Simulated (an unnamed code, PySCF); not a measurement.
Pulling on the C1–H3 bond in C2H4 (SMILES C=C) (multiplicity 1 held, fragments rigid). Energies count from the point at 1.083 Å.
Geometry at that point (charge 0, multiplicity 1):
```xyz
6

C     -0.66203    -0.00498    -0.01849
C      0.66203     0.00498     0.01849
H     -1.23919     0.91177    -0.00780
H     -1.22385    -0.93029    -0.06098
H      1.23919    -0.91177     0.00780
H      1.22385     0.93029     0.06098
```

U- levels take the lowest unrestricted solution at each point, which mixes spins at long bonds. Active spaces are followed from a long bond inwards. Left out are points that failed, MP2 points that dive below the minimum, coupled-cluster points behind a jump of the amplitudes or a sharp parting from full CI or MRCI, small-basis points behind a change of solution, and semi-empirical points at long bonds. Levels need not reach the same state.

Correlated levels freeze the cores. Rows in 6-31G* carry no dispersion term and start afresh at each structure (6-31G* with six Cartesian d functions).

Codes used: the unnamed code with Gaussian orbitals; PySCF for 6-31G* rows.

Energies in eV.

| R (Å) | R-BP86/6-31G* | U-wB97X-V/cc-pVTZ | U-SCS-MP2/cc-pVTZ | FIC-MRCISD+Q on CASSCF(2,2)/cc-pVTZ |
|---|---|---|---|---|
| 0.867 | 1.42 | 1.31 | 1.28 | 1.28 |
| 0.975 | 0.31 | 0.26 | 0.25 | 0.25 |
| 1.083 | 0.00 | 0.00 | 0.00 | 0.00 |
| 1.192 | 0.12 | 0.16 | 0.18 | 0.17 |
| 1.300 | 0.47 | 0.56 | 0.58 | 0.56 |
| 1.463 | 1.17 | 1.33 | 1.36 | 1.31 |
| 1.625 | 1.92 | 2.17 | 2.47 | 2.09 |
| 1.896 | 3.08 | 3.49 | 4.37 | 3.23 |
| 2.167 | 4.02 | 4.46 | 5.09 | 4.05 |
| 2.492 | 4.88 | 4.94 | 5.40 | 4.65 |
| 2.925 | 5.66 | 5.15 | 5.53 | 5.00 |
| 3.467 | left out | 5.21 | 5.56 | 5.13 |

Doubts at one or more of the structures used: a restricted determinant that unrestricted orbitals would lower (R-BP86/6-31G*); a spin-contaminated determinant (U-wB97X-V/cc-pVTZ, U-SCS-MP2/cc-pVTZ).
